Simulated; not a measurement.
Born–Oppenheimer molecular dynamics of AlClH$_{4}$O (7 atoms, charge 0, multiplicity 1). It starts from a rough guess of a transition structure, not a stationary point.

These are results of an electronic-structure code, UKS PBE0/6-31G*, not measurements.

```
ensemble                      : NVE (velocity Verlet)
time step                     : 0.5 fs
steps asked                   : 150
starting velocities drawn for : 600 K
seed                          : 410788
```

Frames 2.5 fs apart, positions in Å.

Velocities at 30.0 fs (Å/ps):

```
Al 12.31 -2.88 0.91
Cl -7.54 0.37 -1.57
H -27.26 -10.38 26.42
H 58.84 17.38 -9.82
H -92.42 18.62 -28.96
O -1.45 2.10 3.10
H 19.39 4.82 -6.04
```

```xyz
7
Properties=species:S:1:pos:R:3 time_fs=30.0 energy_less_start_eV=-0.786 T=1796
Al -0.579 -0.567 0.073
Cl 1.340 -1.060 0.973
H -0.642 -1.428 -1.265
H -1.600 -0.012 1.063
H 1.197 0.706 -0.153
O 0.372 0.881 -0.486
H 0.241 1.530 0.231
7
Properties=species:S:1:pos:R:3 time_fs=32.5 energy_less_start_eV=-0.957 T=2057
Al -0.548 -0.577 0.074
Cl 1.322 -1.060 0.970
H -0.724 -1.456 -1.200
H -1.483 0.045 1.060
H 1.210 0.668 -0.182
O 0.357 0.896 -0.483
H 0.247 1.570 0.207
7
Properties=species:S:1:pos:R:3 time_fs=35.0 energy_less_start_eV=-0.694 T=1672
Al -0.518 -0.591 0.075
Cl 1.306 -1.062 0.969
H -0.829 -1.497 -1.150
H -1.435 0.129 1.109
H 1.427 0.546 -0.200
O 0.336 0.924 -0.485
H 0.192 1.647 0.166
7
Properties=species:S:1:pos:R:3 time_fs=37.5 energy_less_start_eV=-0.452 T=1300
Al -0.492 -0.606 0.075
Cl 1.293 -1.067 0.970
H -0.949 -1.552 -1.116
H -1.427 0.210 1.179
H 1.442 0.484 -0.271
O 0.330 0.958 -0.486
H 0.130 1.711 0.103
7
Properties=species:S:1:pos:R:3 time_fs=40.0 energy_less_start_eV=-0.927 T=2018
Al -0.472 -0.621 0.076
Cl 1.285 -1.073 0.974
H -1.068 -1.604 -1.081
H -1.420 0.256 1.225
H 1.234 0.541 -0.356
O 0.338 0.991 -0.490
H 0.091 1.758 0.040
7
Properties=species:S:1:pos:R:3 time_fs=42.5 energy_less_start_eV=-0.292 T=1059
Al -0.461 -0.634 0.077
Cl 1.281 -1.082 0.979
H -1.168 -1.633 -1.027
H -1.395 0.251 1.222
H 1.090 0.657 -0.409
O 0.342 1.025 -0.503
H 0.090 1.802 0.002
7
Properties=species:S:1:pos:R:3 time_fs=45.0 energy_less_start_eV=-0.843 T=1899
Al -0.460 -0.646 0.080
Cl 1.281 -1.093 0.987
H -1.236 -1.631 -0.954
H -1.355 0.202 1.173
H 1.359 0.686 -0.386
O 0.322 1.067 -0.526
H 0.123 1.849 -0.004
7
Properties=species:S:1:pos:R:3 time_fs=47.5 energy_less_start_eV=-0.441 T=1285
Al -0.467 -0.655 0.082
Cl 1.286 -1.106 0.996
H -1.271 -1.609 -0.880
H -1.319 0.128 1.107
H 1.479 0.817 -0.365
O 0.311 1.105 -0.554
H 0.170 1.897 0.019
7
Properties=species:S:1:pos:R:3 time_fs=50.0 energy_less_start_eV=-1.136 T=2339
Al -0.478 -0.662 0.083
Cl 1.296 -1.121 1.007
H -1.286 -1.594 -0.834
H -1.325 0.070 1.074
H 1.316 1.021 -0.385
O 0.319 1.139 -0.581
H 0.210 1.901 0.030
7
Properties=species:S:1:pos:R:3 time_fs=52.5 energy_less_start_eV=-0.562 T=1482
Al -0.492 -0.667 0.084
Cl 1.308 -1.138 1.019
H -1.294 -1.604 -0.841
H -1.393 0.059 1.103
H 1.154 1.201 -0.439
O 0.330 1.175 -0.606
H 0.186 1.882 0.027
7
Properties=species:S:1:pos:R:3 time_fs=55.0 energy_less_start_eV=-1.104 T=2302
Al -0.507 -0.670 0.086
Cl 1.323 -1.155 1.031
H -1.294 -1.636 -0.897
H -1.491 0.079 1.162
H 1.412 1.306 -0.479
O 0.321 1.213 -0.635
H 0.055 1.881 0.038
7
Properties=species:S:1:pos:R:3 time_fs=57.5 energy_less_start_eV=-0.627 T=1573
Al -0.523 -0.671 0.089
Cl 1.338 -1.173 1.044
H -1.269 -1.664 -0.976
H -1.573 0.100 1.200
H 1.499 1.355 -0.559
O 0.323 1.253 -0.659
H -0.106 1.855 0.026
```

Of the whole run (75 fs, mean temperature of the second half 1743 K): The conserved energy stayed within 3 meV per atom of its start (net change 0.13 meV per atom), so there is no drift, though single steps change it by up to 23 meV in the whole system, a sign of fast motions only just resolved. The system heated up, since it started high on the potential surface and ran downhill. A run of 0.075 ps of so small a system gives no equilibrium averages. The orbitals stay closed-shell, which can raise the energy where a bond breaks towards radicals; this wasn't checked here.

Time of the run: 8.7 min on 1 thread of Arm Neoverse V1, with other jobs on the host, peak memory 0.15 GiB.
